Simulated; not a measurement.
By single points with PBE0-D3(BJ)/def2-TZVP it is the lowest of the spin states computed. This state lies 0.32 eV below the broken-symmetry singlet at the restricted geometry.

Cartesian coordinates (Å):
```xyz
19

Co     0.0000    -0.0001     0.0001
O      2.0212    -0.0306     0.0183
H      2.6225     0.7343     0.1469
H      2.5936    -0.8009    -0.1866
O      0.0192     2.0212    -0.0311
H      0.1497     2.6227     0.7332
H     -0.1865     2.5933    -0.8014
O     -0.0303     0.0200     2.0214
H      0.7342     0.1504     2.6227
H     -0.8004    -0.1852     2.5939
O     -2.0212     0.0303    -0.0185
H     -2.5937     0.8007     0.1858
H     -2.6223    -0.7345    -0.1477
O     -0.0192    -2.0213     0.0313
H      0.1865    -2.5936     0.8015
H     -0.1500    -2.6228    -0.7330
O      0.0304    -0.0198    -2.0212
H      0.8007     0.1855    -2.5935
H     -0.7342    -0.1496    -2.6225
```
Charge +3, spin multiplicity 5.

Task: Estimate the total energy, highest occupied spin orbital and charge on the central atom (Mulliken) that PBE0-D3(BJ)/def2-TZVP // r2SCAN-D4/def2-SVP run with an electronic-structure code returns for this input.

Result: 
```json
{
 "total_energy": "-1839.7448 Ha",
 "highest_occupied_spin_orbital": "-23.22 eV",
 "charge on the central atom (Mulliken)": "0.86 e"
}
```
